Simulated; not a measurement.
The same path of BH4NO + H2 (9 atoms, charge 0, multiplicity 1) was run twice with different band settings. Lost on the way: H8–H9. Made: B1–H8, N2–H9.

All numbers below come from RKS PBE-D4/def2-SVP.

Relaxed end points:

```xyz
9
Properties=species:S:1:pos:R:3
B 0.183 -0.699 0.246
N 0.060 -0.167 1.547
H -0.838 -0.024 2.003
H 0.869 0.053 2.131
O 1.444 -0.903 -0.270
H 1.404 -1.258 -1.173
H -0.829 -0.963 -0.389
H -0.547 3.158 1.167
H -0.375 2.407 1.169
```

```xyz
9
Properties=species:S:1:pos:R:3
B 0.161 0.385 0.006
N -0.122 0.343 1.688
H -0.377 -0.597 2.026
H 0.746 0.617 2.172
O 1.316 -0.437 -0.217
H 1.054 -1.292 -0.592
H -0.919 -0.008 -0.463
H 0.379 1.593 -0.153
H -0.866 1.000 1.964
```

Common settings: movable images 7; climbing image yes; spring 5.0 eV/Å²; optimiser quadratic models (default); force threshold 0.05 eV/Å; iteration limit 60; end points relaxed.

| run | start path |
| --- | --- |
| 1 | through a guess of the saddle point |
| 2 | straight line |

Task: What does each run give, and how far can it be trusted?

Result: Run 1: converged after 29 iterations, highest image 1.697 eV above the first end. Neighbouring images differ by up to 1.3 eV, so the band resolves the path poorly. A vibrational analysis at the climbing image gives one clearly imaginary mode, 1258i cm⁻¹: a first-order saddle point.
Run 2: converged after 12 iterations, highest image 1.697 eV above the first end. Another band between the same ends (7 images) ends at a top of the same energy, where a vibrational analysis finds 1 clearly imaginary mode.
The orbitals stay closed-shell, which can raise the energy where a bond breaks towards radicals; this wasn't checked here.

Wall time of the runs: PBE-D4/def2-SVP relaxation (2 runs, 9 atoms), 17 to 18 s each; PBE-D4/def2-SVP vibrational analysis, 29 s; PBE-D4/def2-SVP path search (2 runs, 9 atoms), 75 s to 2.8 min each. They ran on 2 threads of Arm Neoverse V1. Launch command: `dft run input.yaml --threads 2 --pin off --max-ram 3072MiB --backend cpu --events-out ev --progress --plain --runs-dir out`. The times give a sense of scale, and aren't a controlled comparison. The hosts were shared with other jobs. The program was a development build.
